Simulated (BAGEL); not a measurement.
# HF/def2-SVP (density fitting with svp-jkfit, overlap threshold 1e-10) run of P4 (SMILES P12P3P1P23)

Aim: the vertical ionisation energy of P4 at HF/def2-SVP (density fitting with svp-jkfit, overlap threshold 1e-10), from 2 runs. 

Program for the calculation: BAGEL 1.2.2.

## (1) The system as given

P4: 4 atoms, total charge 0, spin state singlet. SMILES: `P12P3P1P23`. Geometry: relaxed at PBE0-D4/def2-TZVP.

Bond lengths: P1–P2 2.184 Å, P1–P3 2.184 Å, P2–P3 2.184 Å, P1–P4 2.184 Å, P2–P4 2.184 Å, P3–P4 2.184 Å. Some angles: P1–P2–P3 60.0°, P1–P2–P4 60.0°, P3–P2–P4 60.0°, P2–P1–P3 60.0°, P2–P1–P4 60.0°, P3–P1–P4 60.0°, P1–P3–P2 60.0°, P1–P3–P4 60.0°, P2–P3–P4 60.0°, P1–P4–P2 60.0°.

## (2) The energy at HF/def2-SVP (density fitting with svp-jkfit, overlap threshold 1e-10)

Input file job.json:

```json
{ "bagel" : [

{
  "title" : "molecule",
  "basis" : "svp",
  "df_basis" : "svp-jkfit",
  "angstrom" : true,
  "geometry" : [
    { "atom" : "P", "xyz" : [   -0.724800,   -0.100000,    1.119400 ] },
    { "atom" : "P", "xyz" : [    1.294900,    0.109800,    0.315700 ] },
    { "atom" : "P", "xyz" : [   -0.185000,   -1.091700,   -0.749800 ] },
    { "atom" : "P", "xyz" : [   -0.385100,    1.081900,   -0.685200 ] }
  ]
},
{ "title" : "hf", "thresh_overlap" : 1.0e-10, "dma" : 1 },
{ "title" : "print", "file" : "orbitals.molden", "orbitals" : true }

]}
```

On the command line:

```console
BAGEL_NUM_THREADS=1 BAGEL job.json > job.out
```

The log of the run:

```text
* using 1 threads per process

  ===============================================================
  ===============================================================

  *** Geometry ***

  { "atom" : "P", "xyz" : [     -1.369673,     -0.188973,      2.115359 ] },
  { "atom" : "P", "xyz" : [      2.447006,      0.207492,      0.596587 ] },
  { "atom" : "P", "xyz" : [     -0.349599,     -2.063014,     -1.416917 ] },
  { "atom" : "P", "xyz" : [     -0.727734,      2.044495,     -1.294840 ] },

  Number of auxiliary basis functions:      512

  Since a DF basis is specified, we compute 2- and 3-index integrals:
    o Being stored without compression. Storage requirement is 0.021 GB

  Number of basis functions:       72
  Number of electrons      :       60

    * METHOD: MOLECULE                             0.22

  *** RHF ***

  === Nuclear Repulsion ===
   327.1324241954

      * DIIS with orbital gradients will be used.

  === RHF iteration (svp) ===
      0      -1362.50682992          0.00804342           0.08
      1      -1362.53638536          0.00326340           0.07
      2      -1362.54286335          0.00097696           0.07
      3      -1362.54420184          0.00020665           0.07
      4      -1362.54427169          0.00003178           0.07
      5      -1362.54427258          0.00000181           0.08
      6      -1362.54427259          0.00000033           0.07
      7      -1362.54427259          0.00000009           0.07
      8      -1362.54427259          0.00000004           0.07
      9      -1362.54427259          0.00000000           0.07
    * SCF iteration converged.

    * Permanent dipole moment:
           (    0.000026,     0.000013,     0.000012) a.u.

    * Dipole moment:
           (    0.000026,     0.000013,     0.000012) a.u.

      about the centre of charge:      (-0.000000,     0.000000,     0.000047)

    * METHOD: HF                                   0.88

    * METHOD: PRINT                                0.01

  ===============================================================
```

Run time: 1.3 s. Hardware: 1 thread of Arm Neoverse V1, shared host; peak memory 0.12 GiB.

## (3) The doublet cation, same level

Input file input.json:

```json
{ "bagel" : [

{
  "title" : "molecule",
  "basis" : "svp",
  "df_basis" : "svp-jkfit",
  "angstrom" : "true",
  "geometry" : [
    { "atom" : "P", "xyz" : [   -0.724800,   -0.100000,    1.119400 ] },
    { "atom" : "P", "xyz" : [    1.294900,    0.109800,    0.315700 ] },
    { "atom" : "P", "xyz" : [   -0.185000,   -1.091700,   -0.749800 ] },
    { "atom" : "P", "xyz" : [   -0.385100,    1.081900,   -0.685200 ] }
  ]
},
{ "title" : "uhf", "charge" : 1, "nopen" : 1, "thresh_overlap" : 1.0e-10, "dma" : 1 },
{ "title" : "print", "file" : "orbitals.molden", "orbitals" : "true" }

]}
```

On the command line:

```console
BAGEL_NUM_THREADS=1 BAGEL input.json > input.out
```

The log of the run:

```text
* using 1 threads per process

  ===============================================================
  ===============================================================

  *** Geometry ***

  { "atom" : "P", "xyz" : [     -1.369673,     -0.188973,      2.115359 ] },
  { "atom" : "P", "xyz" : [      2.447006,      0.207492,      0.596587 ] },
  { "atom" : "P", "xyz" : [     -0.349599,     -2.063014,     -1.416917 ] },
  { "atom" : "P", "xyz" : [     -0.727734,      2.044495,     -1.294840 ] },

  Number of auxiliary basis functions:      512

  Since a DF basis is specified, we compute 2- and 3-index integrals:
    o Being stored without compression. Storage requirement is 0.021 GB

  Number of basis functions:       72
  Number of electrons      :       60

    * METHOD: MOLECULE                             0.23

  *** Open-shell HF ***

  === Nuclear Repulsion ===
   327.1324241954

      * DIIS with orbital gradients will be used.

  === UHF iteration (svp) ===
      0      -1362.12061660          0.02468918           0.15
      1      -1362.19054186          0.01103375           0.15
      2      -1362.20373308          0.00534487           0.14
      3      -1362.20674086          0.00077774           0.15
      4      -1362.20723235          0.00017890           0.15
      5      -1362.20728986          0.00009037           0.14
      6      -1362.20731181          0.00005969           0.14
      7      -1362.20732806          0.00002175           0.15
      8      -1362.20733019          0.00000755           0.15
      9      -1362.20733049          0.00000592           0.15
     10      -1362.20733063          0.00000505           0.15
     11      -1362.20733071          0.00000491           0.15
     12      -1362.20733075          0.00000492           0.14
     13      -1362.20733069          0.00000491           0.14
     14      -1362.20733054          0.00000490           0.14
     15      -1362.20733046          0.00000491           0.14
     16      -1362.20733063          0.00000488           0.16
     17      -1362.20733123          0.00000477           0.16
     18      -1362.20733340          0.00000455           0.16
     19      -1362.20733341          0.00000439           0.16
     20      -1362.20733760          0.00001179           0.16
     21      -1362.20733758          0.00000955           0.16
     22      -1362.20733805          0.00000669           0.16
     23      -1362.20733803          0.00000368           0.15
     24      -1362.20734108          0.00001258           0.15
     25      -1362.20733977          0.00000373           0.15
     26      -1362.20734097          0.00000344           0.15
     27      -1362.20734199          0.00000467           0.15
     28      -1362.20734178          0.00000906           0.16
     29      -1362.20734350          0.00001013           0.15
     30      -1362.20734315          0.00000329           0.16
     31      -1362.20734372          0.00000225           0.15
     32      -1362.20734427          0.00000281           0.16
     33      -1362.20734447          0.00000089           0.16
     34      -1362.20734468          0.00000178           0.15
     35      -1362.20734480          0.00000050           0.15
     36      -1362.20734486          0.00000061           0.15
     37      -1362.20734487          0.00000034           0.16
     38      -1362.20734488          0.00000032           0.15
     39      -1362.20734488          0.00000030           0.15
     40      -1362.20734489          0.00000026           0.15
     41      -1362.20734489          0.00000019           0.16
     42      -1362.20734490          0.00000015           0.15
     43      -1362.20734490          0.00000014           0.15
     44      -1362.20734490          0.00000014           0.16
     45      -1362.20734490          0.00000013           0.16
     46      -1362.20734490          0.00000012           0.15
     47      -1362.20734490          0.00000010           0.15
     48      -1362.20734490          0.00000010           0.15
     49      -1362.20734489          0.00000009           0.15
     50      -1362.20734489          0.00000009           0.15
     51      -1362.20734490          0.00000009           0.15
     52      -1362.20734490          0.00000009           0.16
     53      -1362.20734490          0.00000008           0.15
     54      -1362.20734490          0.00000008           0.15
     55      -1362.20734490          0.00000008           0.15
     56      -1362.20734490          0.00000007           0.16
     57      -1362.20734490          0.00000007           0.15
     58      -1362.20734490          0.00000006           0.15
     59      -1362.20734490          0.00000005           0.16
     60      -1362.20734490          0.00000005           0.15
     61      -1362.20734490          0.00000004           0.15
     62      -1362.20734490          0.00000004           0.15
     63      -1362.20734490          0.00000004           0.15
     64      -1362.20734490          0.00000003           0.15
     65      -1362.20734490          0.00000003           0.15
     66      -1362.20734490          0.00000003           0.15
     67      -1362.20734490          0.00000003           0.15
     68      -1362.20734490          0.00000003           0.15
     69      -1362.20734490          0.00000003           0.15
     70      -1362.20734490          0.00000003           0.16
     71      -1362.20734490          0.00000003           0.15
     72      -1362.20734490          0.00000003           0.15
     73      -1362.20734490          0.00000003           0.16
     74      -1362.20734490          0.00000003           0.15
     75      -1362.20734490          0.00000003           0.15
     76      -1362.20734490          0.00000003           0.15
     77      -1362.20734490          0.00000003           0.15
     78      -1362.20734490          0.00000003           0.15
     79      -1362.20734490          0.00000003           0.15
     80      -1362.20734490          0.00000003           0.15
     81      -1362.20734490          0.00000003           0.15
     82      -1362.20734490          0.00000002           0.15
     83      -1362.20734490          0.00000002           0.15
     84      -1362.20734490          0.00000002           0.15
     85      -1362.20734490          0.00000002           0.15
     86      -1362.20734490          0.00000002           0.15
     87      -1362.20734490          0.00000002           0.15
     88      -1362.20734490          0.00000002           0.15
     89      -1362.20734490          0.00000002           0.15
     90      -1362.20734490          0.00000002           0.15
     91      -1362.20734490          0.00000002           0.15
     92      -1362.20734490          0.00000002           0.15
     93      -1362.20734490          0.00000002           0.15
     94      -1362.20734490          0.00000001           0.15
     95      -1362.20734490          0.00000001           0.15
     96      -1362.20734490          0.00000001           0.15
    * SCF iteration converged.

    * S^2 (UHF) is 0.7745

    * Permanent dipole moment:
           (   -0.000058,    -0.000068,     0.000014) a.u.

    * METHOD: UHF                                 14.85

    * METHOD: PRINT                                0.01

  ===============================================================
```

Wall time 15 s (1 thread of Arm Neoverse V1, shared host); peak memory 0.12 GiB.

## (4) Results

At HF/def2-SVP (density fitting with svp-jkfit, overlap threshold 1e-10):

| quantity | value |
| --- | --- |
| singlet P4: total energy | -1362.54427 Eh |
| singlet P4: dipole moment | 0.00 D |
| doublet cation: total energy | -1362.20734 Eh |
| doublet cation: ⟨S²⟩ | 0.774 |
| vertical ionisation energy (to the doublet cation) | 9.168 eV |

**Reading.** Removing an electron at fixed nuclei costs 9.17 eV (885 kJ/mol). −ε(HOMO) before ionisation, 9.90 eV, is 0.73 eV above this ionisation energy. 
